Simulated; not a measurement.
Someone proposes this structure and relaxes it. C2H3F, drawn as C[C]F.

```xyz
6

C      0.9890    -0.3040    -0.4763
C     -0.4458    -0.0428    -0.0612
F      1.8559     0.2883     0.4236
H     -1.1310    -0.5224    -0.7899
H     -0.6390     1.0501    -0.0433
H     -0.6291    -0.4691     0.9472
```
Charge 0, spin multiplicity 1.

The numbers are results of PBE/def2-TZVP, restricted, not measurements.

After 6 energy evaluations the energy has fallen by 2.03 kcal/mol and the intended bonds are there. The end point (Cs): first-order saddle, 208i cm⁻¹. The lowest imaginary mode moves mainly H5, H6, H4. The symmetry of the start probably held the run here.
Displaced along the imaginary mode, the structure relaxes by a further 0.87 kcal/mol and now the bonds are those of the previous point (now against before: another conformation, F–C–C–H torsions 4/119/131° against 58/180°). The end point (C1): minimum.

Final geometry:
```xyz
6

C      0.9805    -0.5114    -0.2114
C     -0.4129    -0.0423    -0.0015
F      1.7958     0.4997     0.1080
H     -0.9824    -0.2942    -0.9129
H     -0.5468     1.0118     0.2897
H     -0.8337    -0.7208     0.7655
```

Another start of this set ends 53.9 kcal/mol lower at this level (C=CF; Cs). The multiplicity was held at 1; other spin states were not compared, and one may lie lower. Bonds are judged by distance (1.2 times the sum of covalent radii, 1.32 for bridging hydrogen, 1.5 where pieces are held stiffly; atoms across a flat four-ring of two O, N, S or halogen bridges, and doubly bridged s-block atoms, are not joined).
